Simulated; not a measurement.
## How far each method lies from full CI for CN, quartet

Geometry: that of the CN, doublet, kept fixed. The doublet lies 6.2 eV lower here.

```xyz
2

N     0.0000    0.0000    0.0000
C     0.0000    0.0000    1.1601
```

Basis cc-pVDZ. Correlated methods freeze the noble-gas cores, which leaves 9 electrons in 26 orbitals. Prefix R: restricted or restricted open-shell reference; prefix U: unrestricted. Active spaces: valence = (9e, 8o) chosen from the atoms' valence shells.

Full CI is exact within this basis and frozen core; it isn't the basis-set limit. The frozen core follows each run's orbitals, which can shift R against U totals by a few meV.

For open shells CISD and CISDTQ are restricted-active-space CI with the open shells as a complete middle space. The determinant fills πx and πy unequally, so it is a mixture of Σ and Δ, which weighs on every level built on one determinant.

The UHF ⟨S²⟩ is 3.832, the T1 diagnostic (RCCSD) is 0.0394 and the largest doubles amplitude (RCCSD) is 0.229. The T1 diagnostic (UCCSD) is 0.0469.

| level | E − E(full CI) (kJ/mol) | share of correlation (%) | wall time |
| --- | --- | --- | --- |
| RHF | 639.5 | 0.00 | – |
| UHF | 615.9 | 3.70 | – |
| RMP2 | 149.6 | 76.61 | – |
| UMP2 | 159.6 | 75.05 | – |
| CISD | 92.2 | 85.58 | 1.6 s |
| RCCSD | 66.2 | 89.65 | – |
| UCCSD | 66.8 | 89.55 | – |
| RCCSD(T) | 38.4 | 94.00 | 2.1 s |
| UCCSD(T) | 39.9 | 93.75 | 2 s |
| BCCD(T) | 40.2 | 93.71 | 1.9 s |
| RCCSDT* | 5.6 | 99.12 | – |
| UCCSDT* | 6.2 | 99.03 | – |
| CISDTQ | 2.8 | 99.56 | 7.5 s (H100) |
| RCCSDT(Q)* | -3.7 | 100.58 | 7 s |
| UCCSDT(Q)* | -4.0 | 100.63 | 6.5 s |
| RCCSDTQ* | 0.2 | 99.97 | 17 s (H100) |
| UCCSDTQ* | 0.2 | 99.97 | 17 s (H100) |
| CASSCF (valence space) | 401.3 | 37.25 | – |
| NEVPT2 (valence space) | 79.7 | 87.54 | 1.5 s |
| MRCISD (valence space) | 22.5 | 96.47 | – |
| MRCISD+Q (valence space) | 4.0 | 99.37 | 2.4 s |

An asterisk marks runs whose energy the program itself flagged as in doubt.

The correlation energy at full CI, counted from RHF, is -6.628 eV. That run took 23 s on 5 threads of AMD EPYC 7R13 with a whole H100 80 GB, shared host over 149,645,104 determinants.

Times hold each run's SCF and search for its determinant on a shared host, so for small cases they say little of a method's own cost; rows without a card ran on 1 thread of AMD EPYC 7R13.

Not variational, and here over 5 meV under the exact energy: RCCSDT(Q), UCCSDT(Q).

The full-CI state has the irrep A1 of C2v, in the program's axes (one component, if the state is degenerate).

Natural occupations of full CI about the gap: 1.974 1.946 1.448 1.448 1.007 0.538 0.538 0.020 0.012 0.007; effectively unpaired electrons, Σ n²(2−n)², 3.53. No single determinant describes this state well, so single-reference rows can miss without a flag.
